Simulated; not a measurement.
Molecular dynamics of BFH3N

The input (input.yaml):

```yaml
crystal:
  periodic: [false, false, false]
  atoms:
    - { symbol: B, position_ang: [0.069975, -0.021196, -0.036103] }
    - { symbol: H, position_ang: [-0.045889, -0.606218, 1.012467] }
    - { symbol: "N", position_ang: [1.273258, -0.005175, -0.737184] }
    - { symbol: H, position_ang: [2.102041, -0.477036, -0.408008] }
    - { symbol: H, position_ang: [1.38746, 0.480427, -1.617496] }
    - { symbol: F, position_ang: [-0.985045, 0.629198, -0.538676] }
basis:
  gaussian: { orbitals: def2-SVP }
hamiltonian:
  xc: r2scanh
  dispersion: d4
md:
  timestep: 0.25
  n_steps: 150
  ensemble: nve_milne
  temperature: 300.0
  initial_velocities: maxwell_boltzmann
  seed: 507564
```

Command:

```bash
$ dft run input.yaml --threads 1 --pin off --max-ram 2048MiB --backend cpu --events-out ev --progress --plain --runs-dir out
```

It starts from a relaxed structure.

Output, in part (one step line in 6, the closing report, with atoms numbered from 0):

```
md step     0: t =     0.00 fs  T =   300.0 K  F+E_penalty+E_count = -4928.26122507 eV  E_kin = 0.155112 eV  conserved = -4928.10611308 eV  (22 SCF iters)
md step     6: t =     1.50 fs  T =   276.1 K  F+E_penalty+E_count = -4928.24886181 eV  E_kin = 0.142749 eV  conserved = -4928.10611246 eV  (22 SCF iters)
md step    12: t =     3.00 fs  T =   239.9 K  F+E_penalty+E_count = -4928.23012511 eV  E_kin = 0.124013 eV  conserved = -4928.10611187 eV  (20 SCF iters)
md step    18: t =     4.50 fs  T =   219.1 K  F+E_penalty+E_count = -4928.21940422 eV  E_kin = 0.113293 eV  conserved = -4928.10611122 eV  (22 SCF iters)
md step    24: t =     6.00 fs  T =   182.6 K  F+E_penalty+E_count = -4928.20050413 eV  E_kin = 0.094393 eV  conserved = -4928.10611114 eV  (22 SCF iters)
md step    30: t =     7.50 fs  T =   139.7 K  F+E_penalty+E_count = -4928.17835305 eV  E_kin = 0.072241 eV  conserved = -4928.10611166 eV  (21 SCF iters)
md step    36: t =     9.00 fs  T =   112.0 K  F+E_penalty+E_count = -4928.16400776 eV  E_kin = 0.057896 eV  conserved = -4928.10611199 eV  (21 SCF iters)
md step    42: t =    10.50 fs  T =    83.6 K  F+E_penalty+E_count = -4928.14932729 eV  E_kin = 0.043215 eV  conserved = -4928.10611198 eV  (20 SCF iters)
md step    48: t =    12.00 fs  T =    69.8 K  F+E_penalty+E_count = -4928.14217719 eV  E_kin = 0.036066 eV  conserved = -4928.10611164 eV  (21 SCF iters)
md step    54: t =    13.50 fs  T =    69.0 K  F+E_penalty+E_count = -4928.14177512 eV  E_kin = 0.035664 eV  conserved = -4928.10611132 eV  (21 SCF iters)
md step    60: t =    15.00 fs  T =    56.5 K  F+E_penalty+E_count = -4928.13533736 eV  E_kin = 0.029226 eV  conserved = -4928.10611145 eV  (22 SCF iters)
md step    66: t =    16.50 fs  T =    58.6 K  F+E_penalty+E_count = -4928.13643021 eV  E_kin = 0.030318 eV  conserved = -4928.10611202 eV  (22 SCF iters)
md step    72: t =    18.00 fs  T =    80.0 K  F+E_penalty+E_count = -4928.14746660 eV  E_kin = 0.041354 eV  conserved = -4928.10611227 eV  (22 SCF iters)
md step    78: t =    19.50 fs  T =    80.4 K  F+E_penalty+E_count = -4928.14767012 eV  E_kin = 0.041558 eV  conserved = -4928.10611228 eV  (21 SCF iters)
md step    84: t =    21.00 fs  T =    81.6 K  F+E_penalty+E_count = -4928.14828873 eV  E_kin = 0.042177 eV  conserved = -4928.10611200 eV  (23 SCF iters)
md step    90: t =    22.50 fs  T =   105.0 K  F+E_penalty+E_count = -4928.16039235 eV  E_kin = 0.054281 eV  conserved = -4928.10611168 eV  (21 SCF iters)
md step    96: t =    24.00 fs  T =   127.8 K  F+E_penalty+E_count = -4928.17220225 eV  E_kin = 0.066090 eV  conserved = -4928.10611189 eV  (21 SCF iters)
md step   102: t =    25.50 fs  T =   156.6 K  F+E_penalty+E_count = -4928.18708190 eV  E_kin = 0.080970 eV  conserved = -4928.10611239 eV  (21 SCF iters)
md step   108: t =    27.00 fs  T =   189.2 K  F+E_penalty+E_count = -4928.20394271 eV  E_kin = 0.097830 eV  conserved = -4928.10611253 eV  (22 SCF iters)
md step   114: t =    28.50 fs  T =   204.7 K  F+E_penalty+E_count = -4928.21193225 eV  E_kin = 0.105820 eV  conserved = -4928.10611251 eV  (20 SCF iters)
md step   120: t =    30.00 fs  T =   228.6 K  F+E_penalty+E_count = -4928.22429692 eV  E_kin = 0.118185 eV  conserved = -4928.10611194 eV  (21 SCF iters)
md step   126: t =    31.50 fs  T =   253.8 K  F+E_penalty+E_count = -4928.23736022 eV  E_kin = 0.131249 eV  conserved = -4928.10611135 eV  (22 SCF iters)
md step   132: t =    33.00 fs  T =   246.4 K  F+E_penalty+E_count = -4928.23353021 eV  E_kin = 0.127419 eV  conserved = -4928.10611145 eV  (22 SCF iters)
md step   138: t =    34.50 fs  T =   235.5 K  F+E_penalty+E_count = -4928.22785873 eV  E_kin = 0.121747 eV  conserved = -4928.10611195 eV  (22 SCF iters)
md step   144: t =    36.00 fs  T =   237.2 K  F+E_penalty+E_count = -4928.22877751 eV  E_kin = 0.122665 eV  conserved = -4928.10611214 eV  (22 SCF iters)
md step   150: t =    37.50 fs  T =   221.9 K  F+E_penalty+E_count = -4928.22083552 eV  E_kin = 0.114723 eV  conserved = -4928.10611209 eV  (22 SCF iters)
Total energy: -4928.22084255 eV, -181.1087754956 hartree
Atom 0 at     0.065844    -0.035743    -0.052298 Å, force    -0.157180     0.145588     0.664291 eV/Å
Atom 1 at    -0.027100    -0.594707     1.016741 Å, force    -0.061728    -0.012471    -0.092855 eV/Å
Atom 2 at     1.261953    -0.014094    -0.739057 Å, force     1.126451    -0.245317     0.187049 eV/Å
Atom 3 at     2.144877    -0.309777    -0.323794 Å, force    -0.499944    -0.118040    -0.146405 eV/Å
Atom 4 at     1.400251     0.469073    -1.606164 Å, force    -0.093863     0.301065    -0.409559 eV/Å
Atom 5 at    -0.978308     0.635168    -0.533377 Å, force    -0.313735    -0.070825    -0.202521 eV/Å
Dipole moment:     0.512486    -0.035876    -0.132564 e Å
```

All steps were run. The conserved energy stayed within 0.00034 meV per atom of its start (net change 0.00017 meV per atom), so the integration is sound. A run of 0.037 ps of so small a system gives no equilibrium averages.

The same pairs are bonded in the first frame and the last. Pairs count as bonded within 1.25 times the sum of covalent radii (0.12 Å more for H–H).

Last frame:

```xyz
6
Properties=species:S:1:pos:R:3
B 0.066 -0.036 -0.052
H -0.027 -0.595 1.017
N 1.262 -0.014 -0.739
H 2.145 -0.310 -0.324
H 1.400 0.469 -1.606
F -0.978 0.635 -0.533
```

Run time: 4.9 min on 1 thread of Arm Neoverse V1, on a shared host, peak memory 0.11 GiB.
